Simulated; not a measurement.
Input file:

```yaml
crystal:
  periodic: [false, false, false]
  atoms:
    - {symbol: Al, position_ang: [0.000000, 0.000000, 0.000000]}
    - {symbol: H, position_ang: [0.000000, 0.000000, 1.604550]}
basis:
  gaussian: {orbitals: 6-31G}
magnetization: {spin_polarized: false, initial_magnetization: 2}
correlation: {active_space: {window: {electrons: 14, orbitals: 9}, states: [{multiplicity: 3, weights: [1, 0.5]}, {multiplicity: 5, weights: [1]}], root: 0}}
scf: {lower_state_search: full}
output: {forces: true}
```

```sh
$ dft run in.yaml --threads 1 --pin off --events-out ev --progress --plain --max-ram 2393MiB
```

Output:

```
286 factors; integrals over basis functions are off by at most 8.8e-8 eV
mean field evaluation 1: about -6594.9808 eV, gradient 4.5e0 eV
mean field evaluation 2: about -6594.9828 eV, gradient 4.6e0 eV
mean field evaluation 4: about -6595.5635 eV, gradient 1.0e0 eV
mean field evaluation 8: about -6595.6076 eV, gradient 1.5e-3 eV
mean field evaluation 16: about -6595.6076 eV, gradient 1.5e-3 eV
mean field evaluation 32: about -6595.4394 eV, gradient 1.8e0 eV
mean field evaluation 64: about -6581.8530 eV, gradient 1.6e1 eV
mean field -6595.60756696 eV, -242.3841074223 hartree, gradient 9.8e-7 eV, S^2 2.000000; 6 other end points of the search recorded, 0 dependent functions left out
reference -6595.60756696 eV, -242.3841074223 hartree; 8, 6 occupied and 7, 9 virtual orbitals, 286 factors
state -6595.52588882 eV, -242.3811058062 hartree
state -6595.51803230 eV, -242.3808170845 hartree
state -6590.75501323 eV, -242.2057793620 hartree
the calculation of the forces begins
Total energy: -6595.52588882 eV, -242.3811058062 hartree
Atom 0 at     0.000000     0.000000     0.000000 Å, force     0.000000     0.000000     0.129872 eV/Å
Atom 1 at     0.000000     0.000000     1.604550 Å, force    -0.000000     0.000000    -0.129872 eV/Å
Dipole moment:    -0.000000    -0.000000    -0.197151 e Å
```

Natural occupations, averaged over the states: 2.0000 2.0000 2.0000 2.0000 2.0000 1.5941 0.9971 0.8029 0.6059.

Before any correction even the lowest state lies above the reference determinant, by 0.08 eV, so the averaged orbitals or the space serve it badly.

Forces (eV/Å):
```
Al   0.000  0.000  0.130
H    0.000  0.000 -0.130
```

Ran on 1 thread of Arm Neoverse V1, shared host: 0.81 s wall, 0.05 GiB peak host memory.
